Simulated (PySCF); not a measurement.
Molecule: `Cn1cccc1`, C$_{5}$H$_{7}$N.

Structure with atom numbers: `[CH3:1][n:2]1[cH:3][cH:4][cH:5][cH:6]1`. Hydrogens are named by the atom that carries them.

Geometry PBE0-D3(BJ)/def2-SVP throughout; GIAO in PySCF 2.14.0 with density-fitted response routines, gas phase, one conformer, non-relativistic; equivalent atoms averaged; functional PBE0.

(1) How do the absolute shieldings σ depend on the basis set? (ppm; last column core-seconds on shared hosts with different chips, so compare them loosely)

(2) Which nucleus moves most, in ppm?

(3) Taking the largest basis, pcSseg-2 (314 functions), as the yardstick, rank the others by their worst heavy-atom deviation.

Results:

(1) 
```
    basis set  functions  C3/C6  C4/C5     C1     N2  H(C4)/H(C5)  H(C3)/H(C6)  H(C1)  core-s
       STO-3G         37  130.7  136.2  196.3  210.5        27.22        27.30  29.86     2.3
        6-31G         68   83.1   92.3  164.1  116.5        26.57        26.26  29.06     4.3
     pcSseg-0         68   62.3   73.1  154.8  102.9        26.90        26.67  29.18     4.6
       6-31G*         98   81.2   90.3  158.7  116.9        26.05        25.72  28.56     6.1
     def2-SVP        119   76.7   86.0  159.2  110.3        25.36        25.17  28.06     7.2
      cc-pVDZ        119   78.5   88.0  161.2  110.3        25.21        24.95  27.90       9
     pcSseg-1        137   60.1   69.9  148.3   90.5        25.01        24.78  27.76      16
  aug-cc-pVDZ        201   76.0   87.3  159.8  108.6        25.02        24.72  27.71      19
6-311+G(2d,p)        204   63.9   73.8  151.0   92.3        25.17        24.90  27.94      16
    def2-TZVP        228   63.4   72.8  150.5   91.7        25.13        24.86  27.93      20
      cc-pVTZ        278   64.9   74.0  151.3   93.8        25.00        24.72  27.73      30
     IGLO-III        280   56.9   67.1  146.8   86.6        25.06        24.76  27.76      30
     pcSseg-2        314   56.0   66.3  146.6   86.1        24.86        24.61  27.66      40
```

(2) N2 (pyrrole-type ring nitrogen): from 86.1 ppm with pcSseg-2 to 210.5 ppm with STO-3G. The smallest spread is 2.20 ppm, at H(C1). Proton shifts span only some 12 ppm, so a few tenths of a ppm matter as much there as several ppm in carbon.

(3) IGLO-III 0.8 ppm (280 functions), pcSseg-1 4.4 ppm (137 functions), def2-TZVP 7.3 ppm (228 functions), 6-311+G(2d,p) 7.8 ppm (204 functions), cc-pVTZ 8.9 ppm (278 functions), pcSseg-0 16.8 ppm (68 functions), aug-cc-pVDZ 22.6 ppm (201 functions), cc-pVDZ 24.2 ppm (119 functions), def2-SVP 24.2 ppm (119 functions), 6-31G 30.4 ppm (68 functions), 6-31G* 30.8 ppm (98 functions), STO-3G 124.4 ppm (37 functions).

A small basis that lands close on one nucleus may do so by chance; judge by the trend and by all nuclei.

Hardware for the timed runs behind this: one thread of Arm Neoverse V2 (where recorded). Some machines were shared with other jobs.
